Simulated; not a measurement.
Job for the program: RO-B3LYP/cc-pV(T+d)Z on ClO, 2S+1 = 2, a point of a bond scan (R = 1.580 Å). Files ending in .json are basis or fitting sets from the Basis Set Exchange.

Input:
```yaml
crystal:
  periodic: [false, false, false]
  atoms:
    - {symbol: Cl, position_ang: [-0.00000000, -0.00000000, -0.50551674]}
    - {symbol: O, position_ang: [0.00000000, 0.00000000, 1.07422308]}
basis:
  gaussian:
    orbitals: cc-pV_T+d_Z.json
    pivot_positions_ang: [[-0.00000000, -0.00000000, -0.50551674], [0.00000000, 0.00000000, 1.07422308]]
hamiltonian:
  xc: {name: B3LYP}
magnetization: {spin_polarized: false, initial_magnetization: 1}
output: {orbitals: {seedname: ./end}}
```

The log:

```
Functional definition: B3LYP
[...]
integrals: 0.01 GiB planned
492 factors; their error is unknown
mean field: 0.19 GiB planned
mean field evaluation 1: about -14563.4818 eV, gradient 4.7e1 eV
mean field evaluation 2: about -14541.5659 eV, gradient 1.1e2 eV
mean field evaluation 4: about -14568.0370 eV, gradient 5.9e0 eV
mean field evaluation 8: about -14568.1197 eV, gradient 1.2e-1 eV
mean field evaluation 16: about -14547.7749 eV, gradient 3.2e1 eV
mean field -14568.11974192 eV, -535.3685258894 hartree, gradient 3.0e-5 eV, S^2 0.750000; 0 other end points of the search recorded, 0 dependent functions left out
reference -14568.11989286 eV, -535.3685314361 hartree; 13, 12 occupied and 56, 57 virtual orbitals, 492 factors
Total energy: -14568.11989286 eV, -535.3685314361 hartree
```

The calculation finished and met its thresholds.

Cost: around 1.1 core-seconds (rough).
